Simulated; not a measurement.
System: SiH4, charge -1, doublet. SiH4- (parent SMILES [SiH4], doublet).
B3LYP-D3(BJ)/def2-TZVP minimum from the program:
```
Si
H 1 1.5191
H 1 1.5191 2 104.08
H 1 1.6296 2 94.09 3 95.26
H 1 1.6296 2 94.09 4 169.48
```
Charge -1, spin multiplicity 2.

Total energies in aug-cc-pV(D+d)Z, 9 correlated electrons, 5 frozen orbitals. Radicals and triplets start from unrestricted determinants; spin-orbit coupling is neglected. Cores are frozen in correlated methods. No relativity. The spin of H4Si- (parent SMILES [SiH4], doublet) was assumed, and the state is the lowest solution found for it.

```
method    program  energy (Eh)  minus CCSDT(Q) (mEh)
--------  -------  -----------  --------------------
HF        unnamed   -291.17018                180.60
MP2       unnamed   -291.30948                 41.30
CCSD      unnamed   -291.34477                  6.01
CCSD(T)   unnamed   -291.34953                  1.25
CCSDT(Q)  unnamed   -291.35078                  0.00
```

Rough core times of the program's runs on a shared machine: CCSD(T) under 20 s, CCSDT(Q) 2 min.
